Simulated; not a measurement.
The input, for the program:

```yaml
crystal:
  periodic: [false, false, false]
  atoms:
    - {symbol: B, position_ang: [0.000000, -0.188124, 1.715115]}
    - {symbol: Br, position_ang: [0.000000, 0.011759, -0.252218]}
    - {symbol: H, position_ang: [0.000000, 1.085637, 1.598465]}
basis:
  gaussian: {orbitals: cc-pVDZ, fitting: {mean_field: def2-universal-jkfit}}
total_charge: 1
magnetization: {spin_polarized: false, initial_magnetization: 4}
correlation: {method: ccsd_t, electrons: outside_noble_gas}
scf: {lower_state_search: light}
```

```sh
$ dft run in.yaml --threads 1 --pin off --events-out ev --progress --plain --max-ram 2393MiB
```

The program prints:

```
359 factors; integrals over basis functions are off by at most 3.4e-1 eV
mean field evaluation 1: about -70667.9548 eV, gradient 1.1e1 eV
mean field evaluation 2: about -70669.0890 eV, gradient 6.2e0 eV
mean field evaluation 4: about -70669.3930 eV, gradient 9.1e-1 eV
mean field evaluation 8: about -70669.4322 eV, gradient 1.5e-3 eV
mean field evaluation 16: about -70669.4318 eV, gradient 1.4e-1 eV
mean field evaluation 32: about -70669.4306 eV, gradient 2.2e-1 eV
mean field evaluation 64: about -70665.8409 eV, gradient 8.5e-1 eV
mean field evaluation 96: about -70665.9600 eV, gradient 2.7e-2 eV
mean field evaluation 128: about -70668.2561 eV, gradient 8.6e0 eV
mean field -70669.43223929 eV, -2597.0537333324 hartree, gradient 1.4e-6 eV, S^2 6.000000; 7 other end points of the search recorded, 0 dependent functions left out
determinant -70669.43223929 eV, -2597.0537333324 hartree, with singles and doubles -70673.89856502 eV, -2597.2178677754 hartree
determinant -70668.98595186 eV, -2597.0373325718 hartree, with singles and doubles -70673.35694315 eV, -2597.1979635389 hartree
determinant -70665.95999239 eV, -2596.9261306123 hartree, with singles and doubles -70670.52347992 eV, -2597.0938356856 hartree
determinant -70669.43223929 eV, -2597.0537333324 hartree, with singles and doubles -70673.89927485 eV, -2597.2178938614 hartree
determinant -70668.98595186 eV, -2597.0373325718 hartree, with singles and doubles -70673.35749406 eV, -2597.1979837846 hartree
mean field evaluation 160: about -70669.4300 eV, gradient 2.9e-1 eV
15 core orbitals not correlated: weight in the atoms' cores, before any rotation towards them, 1.000 or more for the frozen orbitals, at most 0.000 for the correlated occupied ones
reference -70669.43223929 eV, -2597.0537333324 hartree; 7, 3 occupied and 24, 28 virtual orbitals, 359 factors
second order -3.65454975 eV of doubles, -0.12226544 eV of singles
cycle   1  -4.46703622 eV  change   -6.6e-7 eV  update   1.3e-6
perturbative correction -0.11453825 eV, -0.0042092031 hartree
Total energy: -70674.01381377 eV, -2597.2221030889 hartree
```

Ran on 1 thread of INTEL XEON PLATINUM 8581C, shared host: 2.8 s wall, 0.16 GiB peak host memory.

Hardware used: one thread of Intel Xeon Platinum 8581C. The machine was shared with other jobs. The program was a development build.
